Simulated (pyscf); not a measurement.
CH₄ + F–GaH₂ → H₃C–GaH₂ + HF, a four-centre exchange (singlet surface; C–H, F–Ga broken, C–Ga, F–H formed). Optimised with ωB97X-D3(BJ)/def2-SVP in PySCF. Correlated levels are frozen-core, on RHF or UHF. ΔMP2 is the change of the MP2 total energy from the triple- to the quadruple-zeta basis. Energies in eV from the separated reactants.

AM1 to PM7: differences of heats of formation from MOPAC, which are fitted to 298 K values and so differ in kind from electronic energies by zero-point and thermal terms. 

In single points PM3 puts the saddle at 0.95 eV and the reaction energy at +1.04 eV. Should these be trusted to within a few kcal/mol? Compare with CCSD(T)/def2-TZVPP + ΔMP2(QZVPP).

CCSD(T)/def2-TZVPP + ΔMP2(QZVPP) gives ΔE‡ = 1.46 eV and ΔE = +1.17 eV. PM3 lies 0.51 eV under it in the barrier and 0.12 eV under it in the reaction energy, so on this step it does not hold to within 0.13 eV. At PM3 this geometry lies under one side, so its ΔE‡ may be no barrier of that level. CCSD(T)/def2-TZVPP + ΔMP2(QZVPP) has limits of its own. On the product side the descent ends in an adduct with a F–Ga contact, 0.29 eV under the separated species and 0.46 eV under the saddle at ωB97X-D3(BJ)/def2-TZVP. What is counted as broken (F–Ga) persists as a longer contact in the product adduct; parting that adduct is a step of its own. This is the saddle that the search found; another between the same sides may lie lower. The CCSD(T) − MP2 part came from the unnamed code, without density fitting, on the same reference. The frozen core leaves the outer d or s,p core shells of the metals and heavy elements correlated in the MP2 and CC values, and def2-TZVPP describes them poorly, which can shift differences by a few kcal/mol. In the def2 sets elements up to Kr have no core potential.
